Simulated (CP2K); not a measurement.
# PNH4 (SMILES NP): a chain of runs

Wanted: a geometry optimisation (GFN2-xTB), then the harmonic vibrations of PNH4. 

The calculation is run with CP2K 2026.2.

3 further runs of the same task are left out: 2 that didn't finish, 1 set aside as unsound or not needed.

## (1) The system as given

PNH4 has 6 atoms, charge 0, and is taken as a singlet. As SMILES, `NP`. All atoms were displaced at random from a relaxed shape. The run starts from this shape.

Bond lengths: N1–P2 1.768 Å, N1–H3 1.019 Å, N1–H4 0.959 Å, P2–H5 1.481 Å, P2–H6 1.422 Å. Angles: N1–P2–H5 95.1°, N1–P2–H6 94.9°, P2–N1–H3 105.4°, P2–N1–H4 108.0°, H5–P2–H6 86.2°, H3–N1–H4 112.7°.

## (2) A structure relaxation at GFN2-xTB (run 1)

File molecule.xyz:

```xyz
6

N      0.287945    -0.783763     0.109248
P     -0.661375     0.696055    -0.073245
H      0.060861    -1.352230    -0.705183
H      0.031013    -1.199965     0.933689
H      0.222299     1.294955    -1.099871
H      0.093374     1.441110     0.873792
```

File job.inp:

```
&GLOBAL
  PROJECT_NAME job
  RUN_TYPE GEO_OPT
  PRINT_LEVEL LOW
&END GLOBAL
&FORCE_EVAL
  METHOD QS
  &DFT
    CHARGE 0
    MULTIPLICITY 1
    &QS
      METHOD XTB
      EPS_DEFAULT 1.0E-10
      &XTB
        GFN_TYPE TBLITE
        &TBLITE
          METHOD GFN2
        &END TBLITE
        CHECK_ATOMIC_CHARGES F
      &END XTB
    &END QS
    &POISSON
      PERIODIC NONE
      POISSON_SOLVER ANALYTIC
    &END POISSON
    &SCF
      SCF_GUESS ATOMIC
      EPS_SCF 1.0E-07
      MAX_SCF 150
      ADDED_MOS 4
      &DIAGONALIZATION
        ALGORITHM STANDARD
      &END DIAGONALIZATION
      &MIXING
        METHOD DIRECT_P_MIXING
        ALPHA 0.4
      &END MIXING
      &SMEAR ON
        METHOD FERMI_DIRAC
        ELECTRONIC_TEMPERATURE [K] 300
      &END SMEAR
    &END SCF
    &PRINT
      &MOMENTS
        PERIODIC F
        REFERENCE COM
        MAX_MOMENT 1
      &END MOMENTS
      &MULLIKEN OFF
      &END MULLIKEN
      &HIRSHFELD OFF
      &END HIRSHFELD
    &END PRINT
  &END DFT
  &SUBSYS
    &CELL
      ABC [angstrom] 10.9 12.8 12
      PERIODIC NONE
    &END CELL
    &TOPOLOGY
      COORD_FILE_NAME molecule.xyz
      COORD_FILE_FORMAT XYZ
      &CENTER_COORDINATES
      &END CENTER_COORDINATES
    &END TOPOLOGY
  &END SUBSYS
&END FORCE_EVAL
&MOTION
  &GEO_OPT
    OPTIMIZER BFGS
    MAX_ITER 100
    MAX_FORCE 1.0E-04
    RMS_FORCE 6.7E-05
  &END GEO_OPT
  &PRINT
    &TRAJECTORY
      &EACH
        GEO_OPT 1
      &END EACH
    &END TRAJECTORY
    &FORCES ON
      &EACH
        GEO_OPT 1
      &END EACH
    &END FORCES
    &RESTART OFF
    &END RESTART
    &RESTART_HISTORY OFF
    &END RESTART_HISTORY
  &END PRINT
&END MOTION
```

Started as:

```console
$ OMP_NUM_THREADS=1 cp2k.psmp -i job.inp -o job.out
```

The program printed:

```text
CP2K| version string:                                       CP2K version 2026.2
[...]
 GLOBAL| Method name                                                        CP2K
[...]
 GLOBAL| Run type                                                        GEO_OPT
[...]
                             - Atoms:                                          6
[...]
                             - Spherical basis functions:                     17
[...]
 Number of electrons:                                                         14
[...]
  *** SCF run converged in    13 steps ***
[...]
 ENERGY| Total FORCE_EVAL ( QS ) energy [hartree]             -7.461534205841065
[...]
 OPT| Step number                                                              0
[...]
 OPT| Total energy [hartree]                                       -7.4615342058
[...]
 OPT| Step number                                                              5
[...]
 OPT| Total energy [hartree]                                       -7.4685966517
[...]
 OPT| Step number                                                              6
[...]
 OPT| Total energy [hartree]                                       -7.4685969468
[...]
 ***                    GEOMETRY OPTIMIZATION COMPLETED                      ***
[...]
  *** SCF run converged in     1 steps ***
[...]
  Fermi energy:                                                -0.22936004087029
[...]
 TB_DIPOLE| Moment [Debye]         -0.03646416      -0.76226430       0.07860440
 TB_DIPOLE| Derivative [a.u.]       0.00000000       0.00000000       0.00000000
 ENERGY| Total FORCE_EVAL ( QS ) energy [hartree]             -7.468596946835004
[...]
```

Wall time 1.5 s (1 thread of Intel Xeon Platinum 8259CL at 2.50GHz (Skylake/Cascade Lake), shared host); peak memory 0.19 GiB.

Step by step:

| step | energy from the first frame kept (eV) | largest force (eV/Å) |
| --- | --- | --- |
| 1 | 0.0000 | 0.8979 |
| 2 | -0.0212 | 0.1938 |
| 3 | -0.0236 | 0.0955 |
| 4 | -0.0239 | 0.0526 |
| 5 | -0.0240 | 0.0064 |
| 6 | -0.0240 | 0.0059 |
| 7 | -0.0240 | 0.0059 |

After the run. Bond lengths: N1–P2 1.727 Å, N1–H3 1.017 Å, N1–H4 1.017 Å, P2–H5 1.399 Å, P2–H6 1.399 Å. Angles: N1–P2–H5 94.3°, N1–P2–H6 94.2°, P2–N1–H3 110.0°, P2–N1–H4 110.0°, H5–P2–H6 91.9°, H3–N1–H4 106.6°.

## (3) Vibrational wavenumbers at GFN2-xTB (run 2)

File molecule.xyz:

```xyz
6

N      5.922879     5.628311     6.160992
P      5.011456     7.085510     5.993149
H      5.709099     4.994242     5.394873
H      5.657528     5.148355     7.017400
H      5.830464     7.605443     4.984618
H      5.722968     7.767667     6.985948
```

File molecule.inp:

```
&GLOBAL
   PROJECT_NAME molecule
   RUN_TYPE VIBRATIONAL_ANALYSIS
   PRINT_LEVEL LOW
&END GLOBAL

&VIBRATIONAL_ANALYSIS
   DX 0.01
   INTENSITIES T
   NPROC_REP 1
   &PRINT
      &PROGRAM_RUN_INFO ON
      &END PROGRAM_RUN_INFO
   &END PRINT
&END VIBRATIONAL_ANALYSIS

&FORCE_EVAL
   METHOD Quickstep
   &DFT
      &QS
         METHOD XTB
         EPS_DEFAULT 1.0E-10
         &XTB
            GFN_TYPE TBLITE
            &TBLITE
               METHOD GFN2
            &END TBLITE
            CHECK_ATOMIC_CHARGES F
         &END XTB
      &END QS
      &POISSON
         PERIODIC NONE
         POISSON_SOLVER ANALYTIC
      &END POISSON
      &SCF
         SCF_GUESS ATOMIC
         EPS_SCF 1.0E-08
         MAX_SCF 150
         ADDED_MOS 4
         &DIAGONALIZATION
            ALGORITHM STANDARD
         &END DIAGONALIZATION
         &MIXING
            METHOD DIRECT_P_MIXING
            ALPHA 0.4
         &END MIXING
         &SMEAR ON
            METHOD FERMI_DIRAC
            ELECTRONIC_TEMPERATURE [K] 300
         &END SMEAR
      &END SCF
      &PRINT
         &MOMENTS
            PERIODIC F
            REFERENCE COM
            MAX_MOMENT 1
         &END MOMENTS
         &MULLIKEN OFF
         &END MULLIKEN
         &HIRSHFELD OFF
         &END HIRSHFELD
      &END PRINT
   &END DFT
   &SUBSYS
      &CELL
         ABC 10.9 12.8 12
         PERIODIC NONE
      &END CELL
      &TOPOLOGY
         COORD_FILE_NAME molecule.xyz
         COORD_FILE_FORMAT XYZ
         &CENTER_COORDINATES
         &END CENTER_COORDINATES
      &END TOPOLOGY
   &END SUBSYS
&END FORCE_EVAL
```

Started as:

```console
$ OMP_NUM_THREADS=1 cp2k.psmp -i molecule.inp > molecule.out 2>&1
```

The program printed:

```text
CP2K| version string:                                       CP2K version 2026.2
[...]
 GLOBAL| Method name                                                        CP2K
[...]
 GLOBAL| Run type                                           VIBRATIONAL_ANALYSIS
[...]
                             - Atoms:                                          6
[...]
                             - Spherical basis functions:                     17
[...]
  Dipole moment [Debye]
    X=   -0.01010988 Y=   -0.00810827 Z=   -0.01187002     Total=     0.01757416
 VIB|
[...]
 VIB|Frequency (cm^-1)  2.2080009510E+02    7.9134339874E+02    8.0254839382E+02
 VIB|IR int (KM/Mole)   1.2100038372E+01    1.6096082067E+01    1.0305817287E+02
[...]
 VIB|Frequency (cm^-1)  1.1288594346E+03    1.4982671947E+03    2.2459081812E+03
 VIB|IR int (KM/Mole)   2.6310826463E-01    6.2352900205E+00    1.8818988341E+02
[...]
 VIB|Frequency (cm^-1)  2.3125984084E+03    3.3489980578E+03    3.3690818703E+03
 VIB|IR int (KM/Mole)   1.9262072337E+02    3.7828519446E+01    7.3469556270E-01
[...]
```

Run time: 2.9 s. Hardware: 1 thread of Intel Xeon Platinum 8259CL at 2.50GHz (Skylake/Cascade Lake), shared host; peak memory 0.19 GiB.

## (4) Outcome

```
                                                  quantity         value
                  run 1, GFN2-xTB: total energy at the end   -7.46860 Eh
run 1, GFN2-xTB: dipole moment (from atomic charges alone)        0.77 D
               run 2, GFN2-xTB: lowest harmonic wavenumber      221 cm⁻¹
              run 2, GFN2-xTB: highest harmonic wavenumber     3369 cm⁻¹
                        run 2, GFN2-xTB: zero-point energy  111.1 kJ/mol
```

The dipole (run 1, GFN2-xTB) comes from point charges on the atoms alone, without atomic dipoles, so it is partial. The optimisation (run 1, GFN2-xTB) took 6 steps and changed the energy by -0.192 eV. All 12 modes (run 2, GFN2-xTB) are real, so the shape is a minimum at this level.
